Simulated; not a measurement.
`C=CC(O)F` + HCl → `OC(F)Cl` + ethylene  (substitution at a C–C bond)

Isolated molecules relaxed with PBE0-D4/def2-TZVP; ΔE leaves out vibrations. CBS: MP2 limit from def2 TZ/QZ plus the TZ coupled-cluster correction, frozen cores. This one scheme is used for every species. DFT in def2-TZVPP. B3LYP here is the variant with VWN-RPA as its local correlation; programs differ in this. Each species was taken in one conformer, which may not be the lowest.

```tsv
level	ΔE (kcal/mol)
B3LYP-D4	5.9
ωB97X-V	6.6
PBE	4.6
HF/CBS(def2)	6.5
```

(1) What does CCSD(T)/CBS give? (Estimate.)

Largest T1 diagnostic among the species: 0.012.

Results:

(1) The program gave: +7.4 kcal/mol. The listed levels differ from it by -1.5, -0.8, -2.8, -0.9 kcal/mol.

From PBE to PBE0 (25 % exact exchange), in def2-TZVPP and without D4, ΔE moves by +1.2 kcal/mol. In def2-TZVPP, CCSD(T) changes the Hartree–Fock value by +1.3 kcal/mol (the triples alone add −0.3 kcal/mol) and MP2 changes it by +1.2 kcal/mol. The D4 term adds +0.7 kcal/mol with B3LYP and +0.4 kcal/mol with PBE0; it sums over pairs of atoms, weighted by their polarisabilities, and B3LYP, whose exchange is more repulsive, gets the larger term.

CCSD(T)/CBS has its own doubt, a few kJ/mol and more with outer-core shells, so smaller differences from it don't rank the levels.

Wall-clock times of runs on species here (2 to 10 atoms): PBE0-D4/def2-TZVPP single point (4 runs), 0.2 to 1.7 s each; CCSD(T)/def2-TZVPP single point (4 runs), 0.25 to 85 s each. They ran on 2 to 4 threads of AMD EPYC 7R13 or Arm Neoverse V2 (where recorded). Some hosts were shared, so the times are rough. The program was a development build.
